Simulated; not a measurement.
## H5N2Si, SMILES N[SiH]N: a ladder of basis sets, step by step

Computed with the DFT code, driven from Python.

Typed at the interpreter:
```pycon
>>> import dft as az
>>> from ase import Atoms
>>> atoms = Atoms(["N", "Si", "N", "H", "H", "H", "H", "H"], positions=[
...     (-0.7911, 0.4653, -0.9103),
...     (0.6647, 0.5567, -0.1631),
...     (0.4645, -0.9918, 0.4685),
...     (-1.3267, -0.12, -0.3662),
...     (-1.2922, 1.4065, -0.8348),
...     (0.5126, 1.4955, 0.9715),
...     (0.5226, -1.6627, -0.2776),
...     (1.3376, -1.2067, 1.0563),
... ])
>>> geometry = az.Crystal.molecule_from_ase(atoms)
>>> calculation = (
...     geometry.calculation()
...     .correlation("mp2")  # correlation on top of the mean field
...     .spin("collinear", total=1)  # two spin channels
... )
>>> energies = {}
>>> for basis in ["cc-pVDZ", "cc-pVTZ"]:
...     data = calculation.basis(gaussian=basis).run(threads=1).report
...     size = data["n_frozen"] + data["n_occupied"][0] + data["n_virtual"][0]
...     energies[basis] = (data["reference_energy_ev"] / 27.211386246, data["free_energy_ev"] / 27.211386246)
...     print(f"{basis:14s} {size:4d} orbitals  reference {energies[basis][0]:14.6f} Ha  total {energies[basis][1]:14.6f} Ha")
...
cc-pVDZ          71 orbitals  reference    -400.703934 Ha  total    -401.136756 Ha
cc-pVTZ         164 orbitals  reference    -400.771269 Ha  total    -401.313925 Ha
>>> # two-point extrapolation: the basis-set error of the correlation energy falls as X^-3
>>> small, large = (energies[b][1] - energies[b][0] for b in ("cc-pVDZ", "cc-pVTZ"))
>>> limit = (3 ** 3 * large - 2 ** 3 * small) / (3 ** 3 - 2 ** 3)
>>> print(f"correlation energy: {small:.6f} and {large:.6f} Ha, extrapolated {limit:.6f} Ha")
correlation energy: -0.432822 and -0.542655 Ha, extrapolated -0.588901 Ha
>>> print(f"share caught by the larger set: {100 * large / limit:.1f} %")
share caught by the larger set: 92.1 %
```

Against cc-pVDZ: cc-pVTZ -177.2 mHa. The last step alone is -177.17 mHa. From the first set to the last the time grows from 0.6 to 2.9 s.

Caveats:
- These settings explore the input space; basis and method may be short of convergence.
- The geometry is a force-field or estimated start, not a minimum of this method, and the last set is no limit. Much of the fall in a total is atomic energy, which cancels in bond and reaction energies.
- The species is open-shell (spin multiplicity 2).
- Inner cores stay frozen, so this is valence correlation.
- For Al to Cl the sets with a tight d function, cc-pV(X+d)Z, are usual.
- An extrapolation from small basis sets is rough.
- Hardware and time: 3.9 s on 1 thread of Arm Neoverse V2, with other jobs on the host, peak memory 0.38 GiB.
